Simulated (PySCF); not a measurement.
# A series of derivatives of furan

Parent skeleton `[cH:1]1[cH:2][cH:3][o:4][cH:5]1`; one hydrogen on atom 3 is replaced by X. Hydrogens on one atom are averaged.

All values are calculated (PySCF): geometry: GFN2-xTB, GIAO PBE0/pcSseg-1 shieldings. One averaged value for each set of equivalent atoms, gas phase, relativity neglected, a single conformation.

Scale: TMS for $^{13}$C and $^{1}$H; H2O for $^{17}$O (reference shieldings calculated alike).

Parent (X = H): C1 116.7, C2 116.7, C3 147.1, O4 303.6, C5 147.1, H(C1) 6.70, H(C2) 6.70, H(C5) 7.57 ppm. Effects are Δδ = δ(X) − δ(H), positive for deshielding.

Question: Give Δδ (ppm) for X = OCH3, C(S)CH3, SCH3, CH=NH, COOH, NMe2, SO3-, tBu.

Answer: 
```tsv
X	SMILES	C1	C2	C3	O4	C5	H(C1)	H(C2)	H(C5)
OCH3	COc1ccco1	+2.7	-28.5	+21.0	-26.5	-12.0	-0.10	-1.16	-0.62
C(S)CH3	CC(=S)c1ccco1	+4.7	+12.0	+18.7	-7.1	+3.8	+0.07	+1.38	+0.00
SCH3	CSc1ccco1	+2.7	-7.3	+7.3	-6.3	-1.3	-0.01	-0.37	-0.08
CH=NH	[H]/N=C\c1ccco1	+2.2	+0.0	+10.9	+1.0	+1.9	+0.11	+0.52	-0.03
COOH	O=C(O)c1ccco1	+2.4	+12.9	+2.9	+4.5	+4.2	+0.14	+1.09	+0.06
NMe2	CN(C)c1ccco1	+2.3	-29.3	+17.8	-30.5	-10.4	-0.18	-1.44	-0.54
SO3-	O=S(=O)([O-])c1ccco1	-2.7	-8.0	+29.3	+0.6	-7.6	-0.58	-0.33	-0.59
tBu	CC(C)(C)c1ccco1	+0.2	-7.6	+22.7	-2.8	-1.7	-0.17	-0.42	-0.10
```

Question: Which position responds most, and to which substituents?

Answer: C2: from -29.3 ppm with NMe2 to +12.9 ppm with COOH.

Unscaled 17O shifts of doubly bonded oxygen tend to come out too high, by tens of ppm or more. Experimental scales use liquid or dissolved standards, which lie at an offset from isolated H2O (liquid H2O: subtract about 36 ppm).

Run times: 9 timed runs behind this (PBE0/pcSseg-1 NMR shielding; inputs of 9 to 21 atoms) took 7.3 to 47 s of wall time each (median 21 s), on one thread (processor not recorded).
